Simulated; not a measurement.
Input file for the program: R-r2SCAN/def2-TZVPPD on CHN (SMILES C#N). Files ending in .json are basis or fitting sets from the Basis Set Exchange.

Input:
```yaml
crystal:
  periodic: [false, false, false]
  atoms:
    - {symbol: C, position_ang: [0.17116442, -0.18985582, 3.42872352]}
    - {symbol: N, position_ang: [0.05719216, -0.08862177, 2.29809365]}
    - {symbol: H, position_ang: [0.27761362, -0.28439415, 4.48475215]}
basis:
  gaussian:
    orbitals: def2-TZVPPD.json
hamiltonian:
  xc: {name: r2SCAN}
scf: {lower_state_search: off}
```

The log:

```
WARN dft: RAYON_NUM_THREADS=1 ignored (pool sized by the plan → 1); use --threads N
Functional definition: r2SCAN
these checks for a lower state are left out or cut short: stability, starts, cluster_reference, orbital_swaps, neighbouring_geometries, increment
integrals: 0.01 GiB planned
412 factors; their error is unknown
mean field: 0.17 GiB planned
mean field evaluation 1: about -2537.7494 eV, gradient 4.4e1 eV
mean field evaluation 2: about -2527.8733 eV, gradient 7.6e1 eV
mean field evaluation 4: about -2541.6582 eV, gradient 2.5e0 eV
mean field evaluation 8: about -2541.6698 eV, gradient 3.5e-2 eV
mean field evaluation 16: about -2541.6698 eV, gradient 2.2e-6 eV
mean field -2541.66983352 eV, -93.4046435760 hartree, gradient 2.2e-6 eV, S^2 0.000000; 0 other end points of the search recorded, 0 dependent functions left out
reference -2541.66984158 eV, -93.4046438723 hartree; 7, 7 occupied and 84, 84 virtual orbitals, 412 factors
Total energy: -2541.66984158 eV, -93.4046438723 hartree
Checks for a lower state left out: stability, starts, cluster_reference, orbital_swaps, neighbouring_geometries, increment
```

Self-consistency was reached.

Cost: around 0.8 core-seconds (rough).
